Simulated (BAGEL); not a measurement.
# C2N2 (bisisocyanide): HF/6-31++G(d,p) (density fitting with svp-jkfit, spherical functions)

Wanted: energy and gradient of C2N2 (bisisocyanide). 

Program for the calculation: BAGEL 1.2.2.

4 further runs of the same task are left out: 3 that didn't finish, 1 set aside as unsound or not needed.

### Step 1. The molecule

C2N2: 4 atoms, total charge 0, spin state singlet. As SMILES, `[C-]#[N+][N+]#[C-]`. One bond was lengthened or shortened from a relaxed shape.

Bond lengths: C1–N2 1.168 Å, N2–N3 1.583 Å, N3–C4 1.168 Å. Angles: C1–N2–N3 180.0°, N2–N3–C4 180.0°.

### Step 2. Energy and forces at HF/6-31++G(d,p) (density fitting with svp-jkfit, spherical functions)

Input file hf.json:

```json
{ "bagel": [

{
  "title": "molecule",
  "basis": "6-31++gss.json",
  "df_basis": "svp-jkfit",
  "angstrom": true,
  "geometry": [
    { "atom": "C", "xyz": [   -0.716933,    1.968457,    0.310935 ] },
    { "atom": "N", "xyz": [   -0.321503,    0.882997,    0.139405 ] },
    { "atom": "N", "xyz": [    0.214160,   -0.588700,   -0.093000 ] },
    { "atom": "C", "xyz": [    0.609980,   -1.674030,   -0.264370 ] }
  ]
},
{
  "title": "force",
  "method": [
    {
      "title": "hf"
    }
  ]
}

]}
```

The basis set 6-31++G** is read from a file made from the Basis Set Exchange's data (not shown).

Run with:

```bash
$ BAGEL_NUM_THREADS=1 BAGEL hf.json > hf.out
```

Output:

```text
* using 1 threads per process

  ===============================================================
  ===============================================================

  *** Geometry ***

  { "atom" : "C", "xyz" : [     -1.354807,      3.719845,      0.587582 ] },
  { "atom" : "N", "xyz" : [     -0.607553,      1.668622,      0.263437 ] },
  { "atom" : "N", "xyz" : [      0.404704,     -1.112482,     -0.175745 ] },
  { "atom" : "C", "xyz" : [      1.152695,     -3.163458,     -0.499587 ] },

  Number of auxiliary basis functions:      304

  Since a DF basis is specified, we compute 2- and 3-index integrals:
    o Being stored without compression. Storage requirement is 0.013 GB

  Number of basis functions:       72
  Number of electrons      :       26

    * METHOD: MOLECULE                             0.07

  The gradients will be computed analytically.

  *** RHF ***

  === Nuclear Repulsion ===
    75.4552171438

      * DIIS with orbital gradients will be used.

  === RHF iteration (6-31++gss.json) ===
      0       -184.30413202          0.01459798           0.01
      1       -184.35119192          0.01696774           0.01
      2       -184.41393089          0.00317005           0.01
      3       -184.42256110          0.00087125           0.01
      4       -184.42333916          0.00029596           0.01
      5       -184.42340820          0.00006108           0.01
      6       -184.42340925          0.00000650           0.01
      7       -184.42340927          0.00000108           0.01
      8       -184.42340927          0.00000021           0.01
      9       -184.42340927          0.00000008           0.01
     10       -184.42340927          0.00000003           0.01
     11       -184.42340927          0.00000001           0.01
     12       -184.42340927          0.00000000           0.01
    * SCF iteration converged.

    * Permanent dipole moment:
           (   -0.000007,    -0.000036,    -0.000012) a.u.

  * Nuclear energy gradient

    o Atom   0
        x         -0.0079346746
        y          0.0217894038
        z          0.0034428028
    o Atom   1
        x         -0.0509250832
        y          0.1399089249
        z          0.0220924645
    o Atom   2
        x          0.0509275084
        y         -0.1399369013
        z         -0.0220993614
    o Atom   3
        x          0.0079322494
        y         -0.0217614274
        z         -0.0034359059
  * Gradient computed with                              0.59

    * METHOD: FORCE                                0.79

  ===============================================================
```

Run time: 1 s. Hardware: 1 thread of Arm Neoverse V2, shared host.

### Step 3. Summary of results

At HF/6-31++G** (density fitting with svp-jkfit, spherical functions):

| quantity | value |
| --- | --- |
| total energy | -184.42341 Eh |
| dipole moment | 0.00 D |
| largest force on an atom | 7.741 eV/Å |
